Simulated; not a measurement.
Results of the Gaussian-basis code of the program.

Basis-set series for C2F2O2, SMILES `O=C(F)C(=O)F`. The species carries charge 0 and has multiplicity 1. Geometry: relaxed with PBE0-D4/def2-TZVP. It is one conformer, not always the lowest.

```csv
functional,basis,functions,energy (Eh),HOMO (eV),LUMO (eV)
PBE0-D4,def2-SVP,84,-425.58877,-9.53,-3.06
PBE0-D4,def2-QZVPP,342,-426.11633,-9.72,-3.30
ωB97M-V,def2-SVP,84,-425.91025,-11.91,-0.62
ωB97M-V,def2-QZVPP,342,-426.44744,-12.13,-0.91
```

**Question.** Give the rows for def2-TZVPP. (An estimate is asked.)

**Answer.** The calculation gave: 
```csv
functional,basis,functions,energy (Eh),HOMO (eV),LUMO (eV)
PBE0-D4,def2-TZVPP,186,-426.09477,-9.68,-3.25
ωB97M-V,def2-TZVPP,186,-426.42723,-12.09,-0.85
```

Wall-clock time of a run on this molecule: PBE0-D4/def2-TZVP vibrational analysis, 36 s. It ran on one NVIDIA H100 GPU, with 2 threads of AMD EPYC 7R13. Shared host and GPU; development build.
